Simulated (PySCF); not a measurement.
Donors bound to In(F)3. Isolated molecules, 0 K electronic values unless said otherwise. One relaxed conformer stands for each flexible species; it need not be the lowest. Strings in code marks are SMILES.

These are PBE-D3(BJ)/def2-TZVP // PBE0-D4/def2-SVP in PySCF values and carry that method's errors. Excitations are Tamm–Dancoff values on a coarser integration grid. The basis has no diffuse functions, so Rydberg states are missing or too high.

A: adduct with pyridine ([In(F)3(pyridine)])
B: free base H2O (`O`)
C: adduct with CH3OH ([In(F)3(CH3OH)])
D: free base CH3CN
E: free Lewis acid (`[F][In]([F])[F]`)
F: adduct with H2O ([In(F)3(H2O)])

Task: Pick the species with the lowest LUMO.

Result: E (-4.50 eV); next is F (-3.46 eV).
